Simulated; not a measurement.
We consider chalcopyrite CdSnP₂, described by PBEsol (PAW).

Numerical settings: plane-wave cutoff 520 eV, 8×8×8 k mesh, Fermi–Dirac smearing 0.01 eV, scalar-relativistic PAW data made under PBE.

A third-order Birch–Murnaghan fit to the energies gives V0 = 25.048 Å³/atom, B0 = 64.9 GPa, B′ = 4.7.

```
V (Å³/atom)  P (GPa)
-----------  -------
24.052           ___
24.554           ___
25.055        -0.016
25.556           ___
26.057           ___
```

Estimate the withheld pressures from this fit; the answers are the runs' own values.


- 24.052, P (GPa): 2.898
- 24.554, P (GPa): 1.358
- 25.556, P (GPa): -1.243
- 26.057, P (GPa): -2.337

The formula P = (3/2) B0 (x^(7/3) − x^(5/3)) [1 + (3/4)(B′ − 4)(x^(2/3) − 1)] with x = V0/V meets the computed pressures within 0.01 GPa when these rounded values are put in.

Shape and atoms are relaxed at each volume.

Note: the relaxation could not lower the start's symmetry, so the cell can be a saddle point above a distorted one.

Spin–orbit coupling is not included.

The computed numbers hold no vibrational or temperature effects.

The program is a first-principles code.
